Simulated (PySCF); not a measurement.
Donors bound to B(Cl)3. Gas-phase values, no solvent. One relaxed conformer stands for each flexible species; it need not be the lowest. Strings in code marks are SMILES.

The S1–T1 gap (TDA) from two functionals at the same geometries (B3LYP-D3(BJ)/def2-SVP), both in PySCF: PBE-D3(BJ)/def2-TZVP and B3LYP-D3(BJ)/def2-TZVP. B3LYP has the VWN-RPA correlation part, as in Gaussian. Excitations are Tamm–Dancoff values on a coarser integration grid. The basis has no diffuse functions, so Rydberg states are missing or too high.

| species | PBE-D3(BJ)/def2-TZVP (eV) | B3LYP-D3(BJ)/def2-TZVP (eV) |
|---|---|---|
| free Lewis acid (`ClB(Cl)Cl`) | 0.19 | 0.18 |
| adduct with NH3 ([B(Cl)3(NH3)]) | 0.02 | 0.03 |
| adduct with H2O ([B(Cl)3(H2O)]) | 0.04 | 0.05 |
| adduct with O(CH3)2 | 0.04 | 0.05 |
| free base O(CH3)2 (`COC`) | 0.23 | 0.25 |
| adduct with pyridine ([B(Cl)3(pyridine)]) | 0.02 | 0.02 |
| free base pyridine (`c1ccncc1`) | 0.64 | 0.70 |
| adduct with CH3CN ([B(Cl)3(CH3CN)]) | 0.06 | 0.07 |
| adduct with CH3OH | 0.03 | 0.04 |
| free base CH3OH | 0.36 | 0.40 |

Over these rows, drawn at random from the members with no instability flagged (it was tested for open shells, ions and some series alone), PBE minus B3LYP-D3(BJ): mean -0.02 eV, from -0.07 eV to +0.01 eV.
